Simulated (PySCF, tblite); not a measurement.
# N₂H₄: changes of charge, part 3 of 3

tblite 0.8.0 and PySCF 2.14.0. Atoms count from 0. Earlier steps stand in the parts before.

## Step 21: Single point (N₂H₄): HF/pcseg-2 in acetonitrile

Geometry: PBE0-D3(BJ)/def2-SVP.

The job: settings as JSON, then the geometry in Å.

```
{"job": {"kind": "sp", "xc": "HF", "basis": "pcseg-2", "grid": 2, "solvent": "acetonitrile"}, "charge": 0, "multiplicity": 1}
N      0.541370    -0.427655     0.247175
N     -0.539531     0.462981     0.177760
H      0.203706    -1.334289     0.560684
H      1.010997    -0.568330    -0.648480
H     -0.202234     1.407059     0.348773
H     -1.008263     0.464329    -0.729341
```

What it wrote:

```text
final grid: 43472 points
cycle   1  E = -111.2350986103  dE = -1.278e-03  |g| = 1.771e-02  |ddm| = 2.231e-01
cycle   2  E = -111.2352725905  dE = -1.740e-04  |g| = 7.918e-03  |ddm| = 6.629e-02
cycle   3  E = -111.2353082689  dE = -3.568e-05  |g| = 3.874e-03  |ddm| = 2.119e-02
cycle   4  E = -111.2353195629  dE = -1.129e-05  |g| = 6.851e-04  |ddm| = 1.436e-02
cycle   5  E = -111.2353199456  dE = -3.827e-07  |g| = 1.621e-04  |ddm| = 2.018e-03
cycle   6  E = -111.2353199690  dE = -2.337e-08  |g| = 3.385e-05  |ddm| = 1.056e-03
cycle   7  E = -111.2353199700  dE = -9.967e-10  |g| = 6.809e-06  |ddm| = 1.031e-04
converged SCF energy = -111.2353199700
```

Run time: 0.37 s. Hardware: 1 thread of Arm Neoverse V1, shared host.

## Step 22: Single point (N₂H₄+ (doublet), N[NH2+]): HF/pcseg-2 in acetonitrile

Geometry: PBE0-D3(BJ)/def2-SVP.

The job: settings as JSON, then the geometry in Å.

```
{"job": {"kind": "sp", "xc": "HF", "basis": "pcseg-2", "grid": 2, "solvent": "acetonitrile"}, "charge": 1, "multiplicity": 2}
N      0.543540    -0.356922     0.011518
N     -0.539350     0.359533    -0.040397
H      0.944236    -0.600728     0.917236
H      0.937090    -0.740253    -0.847844
H     -0.933162     0.742642     0.818966
H     -0.939988     0.603772    -0.946043
```

What it wrote:

```text
final grid: 43472 points
cycle   1  E = -111.0881894005  dE = -2.067e-04  |g| = 4.187e-03  |ddm| = 3.659e-02
cycle   2  E = -111.0882082082  dE = -1.881e-05  |g| = 1.531e-03  |ddm| = 8.936e-03
cycle   3  E = -111.0882114242  dE = -3.216e-06  |g| = 3.356e-04  |ddm| = 4.108e-03
cycle   4  E = -111.0882115416  dE = -1.173e-07  |g| = 1.334e-04  |ddm| = 5.155e-04
cycle   5  E = -111.0882115570  dE = -1.544e-08  |g| = 4.705e-05  |ddm| = 1.757e-04
cycle   6  E = -111.0882115606  dE = -3.561e-09  |g| = 1.588e-05  |ddm| = 8.155e-05
converged SCF energy = -111.0882115606
```

Run time: 0.42 s. Hardware: 1 thread of Arm Neoverse V1, shared host.

## Step 23: Changes of charge: HF/pcseg-2

This step combines the energies above: geometries from PBE0-D3(BJ)/def2-SVP, zero-point and thermal terms from PBE0-D3(BJ)/def2-SVP.

The job: settings as JSON, then the geometry in Å.

```
{"job": {"kind": "rx", "dirs": [1], "geom": {"xc": "PBE0", "basis": "def2-SVP", "d3": "d3bj", "grid": 1}, "hess": 1, "level": {"xc": "HF", "basis": "pcseg-2", "solvents": ["acetonitrile"]}}, "charge": 0, "multiplicity": 1}
N      0.541370    -0.427655     0.247175
N     -0.539531     0.462981     0.177760
H      0.203706    -1.334289     0.560684
H      1.010997    -0.568330    -0.648480
H     -0.202234     1.407059     0.348773
H     -1.008263     0.464329    -0.729341
```

Output (the driver's rows laid out field by field):

```text
ionisation and electron attachment, HF/pcseg-2 // PBE0-D3(BJ)/def2-SVP

row 1
  change                  oxidation
  charge                  1
  multiplicity            2
  vertical_ev             9.3685
  vertical_s2             0.781
  formula                 H4N2
  smiles                  N[NH2+]
  kept                    yes
  pieces                  1
  point_group             D2h
  adiabatic_electronic_ev 6.9179
  adiabatic_ev            6.8747
  free_energy_ev          6.8627
  s2                      0.77
  bonds_moved             0 1 1.402 1.299
  spin_on                 1 N 0.563; 0 N 0.563
  charge_moved            1 N 0.275; 0 N 0.275; 3 H 0.125; 5 H 0.125
  vertical_back_ev        5.3316
  relaxation_parent_ev    1.5863
  relaxation_ion_ev       2.4507
  reorganisation_ev       4.037
  solution                solvent acetonitrile, absolute_potential_v 3.9479, solvation_parent_kj -29.91, solvation_ion_kj -311.15
```

Wall time 3.1 s (1 thread of Arm Neoverse V1, shared host).

Energy taken up on oxidation, or given off on reduction (eV; adiabatic with zero-point energy):

| change | product | vertical | adiabatic | free energy | reorganisation | ⟨S²⟩ |
| --- | --- | --- | --- | --- | --- | --- |
| oxidation (multiplicity 2) | N[NH2+] | 9.37 | 6.87 | 6.86 | 4.04 | 0.77 |

On oxidation to multiplicity 2 charge changes most on N1 (+0.28 e), N0 (+0.28 e), H3 (+0.12 e); the spin sits on N1 (0.56), N0 (0.56); the bond N0–N1 goes from 1.402 to 1.299 Å; the absolute potential is 3.95 V in acetonitrile.

## Step 24: Single point (N₂H₄): wB97X-D3(BJ)/def2-TZVPP

Geometry: PBE0-D3(BJ)/def2-SVP.

The job: settings as JSON, then the geometry in Å.

```
{"job": {"kind": "sp", "xc": "wB97X", "basis": "def2-TZVPP", "d3": "d3bj", "grid": 2}, "charge": 0, "multiplicity": 1}
N      0.541370    -0.427655     0.247175
N     -0.539531     0.462981     0.177760
H      0.203706    -1.334289     0.560684
H      1.010997    -0.568330    -0.648480
H     -0.202234     1.407059     0.348773
H     -1.008263     0.464329    -0.729341
```

What it wrote:

```text
coarse grid: 4608 points
cycle   1  E = -111.9445303574  dE =  5.060e-02  |g| = 2.876e-01  |ddm| = 1.585e+00
cycle   2  E = -111.9601442394  dE = -1.561e-02  |g| = 1.654e-01  |ddm| = 3.618e-01
cycle   3  E = -111.9649628765  dE = -4.819e-03  |g| = 3.978e-02  |ddm| = 9.884e-02
cycle   4  E = -111.9652899281  dE = -3.271e-04  |g| = 8.123e-03  |ddm| = 3.510e-02
cycle   5  E = -111.9653131599  dE = -2.323e-05  |g| = 1.401e-03  |ddm| = 1.659e-02
cycle   6  E = -111.9653144134  dE = -1.254e-06  |g| = 3.323e-04  |ddm| = 5.001e-03
final grid: 43472 points
cycle   7  E = -111.9557748794  dE = -2.352e-05  |g| = 2.474e-03  |ddm| = 2.170e-02
cycle   8  E = -111.9557755826  dE = -7.032e-07  |g| = 1.932e-03  |ddm| = 2.797e-03
cycle   9  E = -111.9557762952  dE = -7.126e-07  |g| = 2.181e-04  |ddm| = 1.130e-03
cycle  10  E = -111.9557763227  dE = -2.752e-08  |g| = 5.400e-05  |ddm| = 4.444e-04
cycle  11  E = -111.9557763255  dE = -2.781e-09  |g| = 1.641e-05  |ddm| = 1.902e-04
converged SCF energy = -111.9557763255
```

Run time: 1.3 s. Hardware: 1 thread of Arm Neoverse V1, shared host.

## Step 25: Single point (N2H4+ (doublet)): wB97X-D3(BJ)/def2-TZVPP

Geometry: PBE0-D3(BJ)/def2-SVP, that of another charge or spin state.

The job: settings as JSON, then the geometry in Å.

```
{"job": {"kind": "sp", "xc": "wB97X", "basis": "def2-TZVPP", "d3": "d3bj", "grid": 2}, "charge": 1, "multiplicity": 2}
N      0.541370    -0.427655     0.247175
N     -0.539531     0.462981     0.177760
H      0.203706    -1.334289     0.560684
H      1.010997    -0.568330    -0.648480
H     -0.202234     1.407059     0.348773
H     -1.008263     0.464329    -0.729341
```

What it wrote:

```text
final grid: 43472 points
cycle   1  E = -111.5857669382  dE = -2.736e-09  |g| = 2.501e-05  |ddm| = 4.894e-05
converged SCF energy = -111.5857669382
```

It took 5.9 s on 1 thread of Arm Neoverse V1, shared host.

## Step 26: Single point (N2H4): wB97X-D3(BJ)/def2-TZVPP

Geometry: PBE0-D3(BJ)/def2-SVP, that of another charge or spin state.

The job: settings as JSON, then the geometry in Å.

```
{"job": {"kind": "sp", "xc": "wB97X", "basis": "def2-TZVPP", "d3": "d3bj", "grid": 2}, "charge": 0, "multiplicity": 1}
N      0.543540    -0.356922     0.011518
N     -0.539350     0.359533    -0.040397
H      0.944236    -0.600728     0.917236
H      0.937090    -0.740253    -0.847844
H     -0.933162     0.742642     0.818966
H     -0.939988     0.603772    -0.946043
```

What it wrote:

```text
coarse grid: 4608 points
cycle   1  E = -111.8871130065  dE =  2.647e-01  |g| = 2.912e-01  |ddm| = 1.717e+00
cycle   2  E = -111.8974520197  dE = -1.034e-02  |g| = 2.318e-01  |ddm| = 3.908e-01
cycle   3  E = -111.9075201848  dE = -1.007e-02  |g| = 2.583e-02  |ddm| = 1.356e-01
cycle   4  E = -111.9077009709  dE = -1.808e-04  |g| = 4.263e-03  |ddm| = 3.662e-02
cycle   5  E = -111.9077103516  dE = -9.381e-06  |g| = 8.956e-04  |ddm| = 1.139e-02
final grid: 43472 points
cycle   6  E = -111.8988894612  dE = -2.088e-05  |g| = 1.978e-03  |ddm| = 1.951e-02
cycle   7  E = -111.8988899111  dE = -4.499e-07  |g| = 1.556e-03  |ddm| = 3.112e-03
cycle   8  E = -111.8988903627  dE = -4.516e-07  |g| = 1.928e-04  |ddm| = 9.574e-04
cycle   9  E = -111.8988903845  dE = -2.173e-08  |g| = 4.889e-05  |ddm| = 6.700e-04
cycle  10  E = -111.8988903882  dE = -3.776e-09  |g| = 2.109e-05  |ddm| = 3.671e-04
converged SCF energy = -111.8988903882
```

Wall time 1.2 s (1 thread of Arm Neoverse V1, shared host).

## Step 27: Single point (N2H4+ (doublet), N[NH2+]): wB97X-D3(BJ)/def2-TZVPP

Geometry: PBE0-D3(BJ)/def2-SVP.

The job: settings as JSON, then the geometry in Å.

```
{"job": {"kind": "sp", "xc": "wB97X", "basis": "def2-TZVPP", "d3": "d3bj", "grid": 2}, "charge": 1, "multiplicity": 2}
N      0.543540    -0.356922     0.011518
N     -0.539350     0.359533    -0.040397
H      0.944236    -0.600728     0.917236
H      0.937090    -0.740253    -0.847844
H     -0.933162     0.742642     0.818966
H     -0.939988     0.603772    -0.946043
```

What it wrote:

```text
final grid: 43472 points
cycle   1  E = -111.6398007636  dE = -3.250e-02  |g| = 2.649e-01  |ddm| = 3.806e-01
cycle   2  E = -111.6516024751  dE = -1.180e-02  |g| = 1.899e-01  |ddm| = 1.987e-01
cycle   3  E = -111.6651955348  dE = -1.359e-02  |g| = 5.840e-03  |ddm| = 9.121e-02
cycle   4  E = -111.6652269332  dE = -3.140e-05  |g| = 1.580e-03  |ddm| = 8.385e-03
cycle   5  E = -111.6652299792  dE = -3.046e-06  |g| = 4.266e-04  |ddm| = 2.622e-03
cycle   6  E = -111.6652302027  dE = -2.235e-07  |g| = 8.832e-05  |ddm| = 6.379e-04
cycle   7  E = -111.6652302133  dE = -1.060e-08  |g| = 1.876e-05  |ddm| = 1.411e-04
cycle   8  E = -111.6652302136  dE = -3.119e-10  |g| = 1.327e-05  |ddm| = 2.775e-05
converged SCF energy = -111.6652302136
```

Wall time 2.3 s (1 thread of Arm Neoverse V1, shared host).

## Step 28: Single point (N2H4): wB97X-D3(BJ)/def2-TZVPP in tetrahydrofuran

Geometry: PBE0-D3(BJ)/def2-SVP.

The job: settings as JSON, then the geometry in Å.

```
{"job": {"kind": "sp", "xc": "wB97X", "basis": "def2-TZVPP", "d3": "d3bj", "grid": 2, "solvent": "tetrahydrofuran"}, "charge": 0, "multiplicity": 1}
N      0.541370    -0.427655     0.247175
N     -0.539531     0.462981     0.177760
H      0.203706    -1.334289     0.560684
H      1.010997    -0.568330    -0.648480
H     -0.202234     1.407059     0.348773
H     -1.008263     0.464329    -0.729341
```

What it wrote:

```text
final grid: 43472 points
cycle   1  E = -111.9645082062  dE = -8.811e-04  |g| = 1.693e-02  |ddm| = 1.449e-01
cycle   2  E = -111.9645988395  dE = -9.063e-05  |g| = 1.106e-02  |ddm| = 4.068e-02
cycle   3  E = -111.9646272967  dE = -2.846e-05  |g| = 2.967e-03  |ddm| = 9.847e-03
cycle   4  E = -111.9646329548  dE = -5.658e-06  |g| = 6.979e-04  |ddm| = 8.987e-03
cycle   5  E = -111.9646334535  dE = -4.988e-07  |g| = 1.442e-04  |ddm| = 2.983e-03
cycle   6  E = -111.9646334795  dE = -2.597e-08  |g| = 2.383e-05  |ddm| = 1.144e-03
cycle   7  E = -111.9646334802  dE = -7.434e-10  |g| = 4.972e-06  |ddm| = 1.582e-04
converged SCF energy = -111.9646334802
```

Run time: 1.3 s. Hardware: 1 thread of Arm Neoverse V1, shared host.

## Step 29: Single point (N₂H₄+ (doublet), N[NH2+]): wB97X-D3(BJ)/def2-TZVPP in tetrahydrofuran

Geometry: PBE0-D3(BJ)/def2-SVP.

The job: settings as JSON, then the geometry in Å.

```
{"job": {"kind": "sp", "xc": "wB97X", "basis": "def2-TZVPP", "d3": "d3bj", "grid": 2, "solvent": "tetrahydrofuran"}, "charge": 1, "multiplicity": 2}
N      0.543540    -0.356922     0.011518
N     -0.539350     0.359533    -0.040397
H      0.944236    -0.600728     0.917236
H      0.937090    -0.740253    -0.847844
H     -0.933162     0.742642     0.818966
H     -0.939988     0.603772    -0.946043
```

What it wrote:

```text
final grid: 43472 points
cycle   1  E = -111.7703060499  dE = -1.411e-04  |g| = 2.802e-03  |ddm| = 3.016e-02
cycle   2  E = -111.7703136937  dE = -7.644e-06  |g| = 7.365e-04  |ddm| = 6.465e-03
cycle   3  E = -111.7703143590  dE = -6.652e-07  |g| = 2.255e-04  |ddm| = 2.113e-03
cycle   4  E = -111.7703143876  dE = -2.860e-08  |g| = 7.304e-05  |ddm| = 2.332e-04
cycle   5  E = -111.7703143912  dE = -3.625e-09  |g| = 1.926e-05  |ddm| = 9.821e-05
converged SCF energy = -111.7703143912
```

Run time: 1.7 s. Hardware: 1 thread of Arm Neoverse V1, shared host.

## Step 30: Changes of charge: wB97X-D3(BJ)/def2-TZVPP

This step combines the energies above: geometries from PBE0-D3(BJ)/def2-SVP, zero-point and thermal terms from PBE0-D3(BJ)/def2-SVP.

The job: settings as JSON, then the geometry in Å.

```
{"job": {"kind": "rx", "dirs": [1], "geom": {"xc": "PBE0", "basis": "def2-SVP", "d3": "d3bj", "grid": 1}, "hess": 1, "level": {"xc": "wB97X", "basis": "def2-TZVPP", "d3": "d3bj", "solvents": ["tetrahydrofuran"]}}, "charge": 0, "multiplicity": 1}
N      0.541370    -0.427655     0.247175
N     -0.539531     0.462981     0.177760
H      0.203706    -1.334289     0.560684
H      1.010997    -0.568330    -0.648480
H     -0.202234     1.407059     0.348773
H     -1.008263     0.464329    -0.729341
```

Output (the driver's rows laid out field by field):

```text
ionisation and electron attachment, wB97X-D3(BJ)/def2-TZVPP // PBE0-D3(BJ)/def2-SVP

row 1
  change                  oxidation
  charge                  1
  multiplicity            2
  vertical_ev             10.0685
  vertical_s2             0.755
  formula                 H4N2
  smiles                  N[NH2+]
  kept                    yes
  pieces                  1
  point_group             D2h
  adiabatic_electronic_ev 7.9062
  adiabatic_ev            7.863
  free_energy_ev          7.851
  s2                      0.754
  bonds_moved             0 1 1.402 1.299
  spin_on                 1 N 0.53; 0 N 0.53
  charge_moved            1 N 0.283; 0 N 0.283; 3 H 0.121; 5 H 0.121
  vertical_back_ev        6.3582
  relaxation_parent_ev    1.5479
  relaxation_ion_ev       2.1623
  reorganisation_ev       3.7102
  solution                solvent tetrahydrofuran, absolute_potential_v 5.2326, solvation_parent_kj -23.25, solvation_ion_kj -275.9
```

It took 14 s on 1 thread of Arm Neoverse V1, shared host.

Energy taken up on oxidation, or given off on reduction (eV; adiabatic with zero-point energy):

| change | product | vertical | adiabatic | free energy | reorganisation | ⟨S²⟩ |
| --- | --- | --- | --- | --- | --- | --- |
| oxidation (multiplicity 2) | N[NH2+] | 10.07 | 7.86 | 7.85 | 3.71 | 0.75 |

On oxidation to multiplicity 2 charge changes most on N1 (+0.28 e), N0 (+0.28 e), H3 (+0.12 e); the spin sits on N1 (0.53), N0 (0.53); the bond N0–N1 goes from 1.402 to 1.299 Å; the absolute potential is 5.23 V in tetrahydrofuran.

## Step 31: Summary of results

What follows sums up all 3 parts.

```
                                     quantity                                 value
    strongest single infrared mode (GFN2-xTB)                  995 cm⁻¹, 136 km/mol
                 zero-point energy (GFN2-xTB)                         31.8 kcal/mol
                                  point group                                    C2
         rotational constants (main isotopes)              146.08, 25.00, 24.95 GHz
        surface potential, least and greatest                    -1.70 V and 1.55 V
ionisation energy (wB97X-D3(BJ)/ma-def2-TZVP)  vertical 10.11 eV, adiabatic 7.90 eV
               ionisation energy (HF/pcseg-2)   vertical 9.37 eV, adiabatic 6.87 eV
  ionisation energy (wB97X-D3(BJ)/def2-TZVPP)  vertical 10.07 eV, adiabatic 7.86 eV
```

**Reading.** No mode is imaginary among the 12: a minimum at this level. GFN2-xTB is a fitted tight-binding method: band positions and strengths are rough. Its intensities can rank the bands wrongly. Relaxing lowered the energy by 0.016 eV in 7 steps; the close pair that moved most is N0–N1, from 1.425 to 1.402 Å (PBE0/def2-SVP). At wB97X-D3(BJ)/ma-def2-TZVP, relaxation with the zero-point term after oxidation moves the energy taken up from 10.11 eV (vertical) to 7.90 eV (adiabatic, with zero-point energy).
